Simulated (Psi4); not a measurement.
# BHClO (SMILES O[B]Cl): U-wB97M-V/cc-pVDZ (sweep point 5)

What is the vertical doublet–quartet gap of BHClO at U-wB97M-V/cc-pVDZ (sweep point 5)? 

The results are computed with Psi4 1.11.

4 further runs of the same task are left out: 4 set aside as unsound or not needed.

## 1. Starting point

The species is BHClO (4 atoms), meant as a doublet with charge 0. As SMILES, `O[B]Cl`. Geometry: relaxed at PBE0-D4/def2-TZVP.

Bond lengths: O1–B2 1.334 Å, B2–Cl3 1.740 Å, O1–H4 0.961 Å. Angles: O1–B2–Cl3 122.2°, B2–O1–H4 113.5°.

## 2. The energy at U-wB97M-V/cc-pVDZ (sweep point 5)

The input, bclho.in:

```
memory 1600 MB

molecule {
  0 2
  O      0.545600     0.191100    -0.589300
  B     -0.429900     0.065600     0.312600
  Cl    -0.557200    -1.323200     1.352900
  H      0.497000     1.006200    -1.096500
  units angstrom
  symmetry c1
}

set {
  basis cc-pVDZ
  reference uks
  puream true
  scf_type pk
  dft_radial_points 75
  dft_spherical_points 302
  maxiter 150
}

e_tot = energy('wb97m-v')
```

Command:

```console
psi4 -i bclho.in -o bclho.out -n 1
```

bclho.out:

```text
[...]
  Running in c1 symmetry.
[...]
  Nuclear repulsion =   76.699725451239573
[...]
  Multiplicity = 2
[...]
  Nalpha       = 16
  Nbeta        = 15
[...]
    Number of basis functions: 51
[...]
   @UKS iter   1:  -560.74931874273216   -3.94292e-01   9.65025e-03 ADIIS/DIIS
[...]
   @UKS iter   9:  -560.84377726863374   -3.30949e-08   7.25718e-07 DIIS
[...]
   @S^2 Observed:                7.516868236E-01
[...]
    Orbital Energies [Eh]
    ---------------------
    Alpha Occupied:
       1A   -101.880169     2A    -19.399817     3A     -9.647489
       4A     -7.350376     5A     -7.344401     6A     -7.343705
       7A     -6.998162     8A     -1.196241     9A     -0.962522
      10A     -0.705673    11A     -0.560990    12A     -0.547805
      13A     -0.514544    14A     -0.437778    15A     -0.430406
      16A     -0.287586
    Alpha Virtual:
      17A      0.072445    18A      0.119028    19A      0.212022
      20A      0.262136    21A      0.325894    22A      0.360038
      23A      0.391249    24A      0.527214    25A      0.580142
[...]
  @UKS Final Energy:  -560.84377726863374
   => Energetics <=
    Nuclear Repulsion Energy =             76.6997254512395727
    One-Electron Energy =                -924.7690255537438588
    Two-Electron Energy =                 318.2542961750477843
    DFT Exchange-Correlation Energy =     -31.1572317499055806
    Empirical Dispersion Energy =           0.0000000000000000
    VV10 Nonlocal Energy =                  0.1284584087283334
    Total Energy =                       -560.8437772686337439
[...]
 Multipole Moments:
 ------------------------------------------------------------------------------------
     Multipole            Electronic (a.u.)      Nuclear  (a.u.)        Total (a.u.)
 ------------------------------------------------------------------------------------
 L = 1.  Multiply by 2.5417464519 to convert [e a0] to [Debye]
 Dipole X            :         -0.9964158            1.1680124            0.1715966
 Dipole Y            :         -0.8426347            1.4825614            0.6399267
 Dipole Z            :          1.4015129           -1.9754999           -0.5739870
 Magnitude           :                                                    0.8765915
[...]
```

Run time: 35 s. Hardware: 1 thread of Intel Xeon Platinum 8275CL at 3.00GHz (Skylake/Cascade Lake), shared host; peak memory 0.6 GiB.

## 3. The quartet, same level

The input, input.inp:

```
memory 1600 mb

molecule system {
  0 4
  O      0.545600     0.191100    -0.589300
  B     -0.429900     0.065600     0.312600
  Cl    -0.557200    -1.323200     1.352900
  H      0.497000     1.006200    -1.096500
  symmetry c1
}

set {
  basis                cc-pVDZ
  reference            uks
  puream               true
  scf_type             pk
  dft_radial_points    75
  dft_spherical_points 302
  maxiter              150
}

result = energy('wb97m-v')
```

Command:

```console
psi4 -i input.inp -o input.out -n 1
```

input.out:

```text
[...]
  Running in c1 symmetry.
[...]
  Nuclear repulsion =   76.699725451239573
[...]
  Multiplicity = 4
[...]
  Nalpha       = 17
  Nbeta        = 14
[...]
    Number of basis functions: 51
[...]
   @UKS iter   1:  -560.40053318715411   -4.55062e-02   1.13258e-02 DIIS/ADIIS
[...]
   @UKS iter  12:  -560.55356034587578   -1.92194e-08   7.75534e-07 DIIS
[...]
   @S^2 Observed:                3.753031925E+00
[...]
    Orbital Energies [Eh]
    ---------------------
    Alpha Occupied:
       1A   -102.021833     2A    -19.333801     3A     -9.784152
       4A     -7.499511     5A     -7.480791     6A     -7.475526
       7A     -6.902799     8A     -1.140321     9A     -1.074078
      10A     -0.683354    11A     -0.610525    12A     -0.569492
      13A     -0.546633    14A     -0.503354    15A     -0.454735
      16A     -0.263914    17A     -0.144653
    Alpha Virtual:
      18A      0.149387    19A      0.196730    20A      0.268373
      21A      0.302955    22A      0.379313    23A      0.412344
      24A      0.510519    25A      0.533488    26A      0.579103
[...]
  @UKS Final Energy:  -560.55356034587578
   => Energetics <=
    Nuclear Repulsion Energy =             76.6997254512395727
    One-Electron Energy =                -923.3500205982311400
    Two-Electron Energy =                 317.1152730357564451
    DFT Exchange-Correlation Energy =     -31.1468676419525323
    Empirical Dispersion Energy =           0.0000000000000000
    VV10 Nonlocal Energy =                  0.1283294073118759
    Total Energy =                       -560.5535603458757805
[...]
 Multipole Moments:
 ------------------------------------------------------------------------------------
     Multipole            Electronic (a.u.)      Nuclear  (a.u.)        Total (a.u.)
 ------------------------------------------------------------------------------------
 L = 1.  Multiply by 2.5417464519 to convert [e a0] to [Debye]
 Dipole X            :         -1.1520921            1.1680124            0.0159203
 Dipole Y            :         -2.1875957            1.4825614           -0.7050342
 Dipole Z            :          2.4361120           -1.9754999            0.4606121
 Magnitude           :                                                    0.8423124
[...]
```

It took 47 s on 1 thread of Intel Xeon Platinum 8275CL at 3.00GHz (Skylake/Cascade Lake), shared host; peak memory 0.62 GiB.

## 4. What came out

Level: U-wB97M-V/cc-pVDZ (sweep point 5).

| quantity | value |
| --- | --- |
| doublet: total energy | -560.84378 Eh |
| doublet: dipole moment | 2.23 D |
| doublet: HOMO energy (highest over α and β) | -7.83 eV |
| doublet: LUMO energy (lowest over α and β) | 0.29 eV |
| doublet: ⟨S²⟩ | 0.752 |
| quartet: total energy | -560.55356 Eh |
| quartet: dipole moment | 2.14 D |
| quartet: HOMO energy (highest over α and β) | -3.94 eV |
| quartet: ⟨S²⟩ | 3.753 |
| vertical energy of the quartet above the doublet | 7.897 eV |

In words: At this shape the quartet lies 7.90 eV (762 kJ/mol) above the doublet.
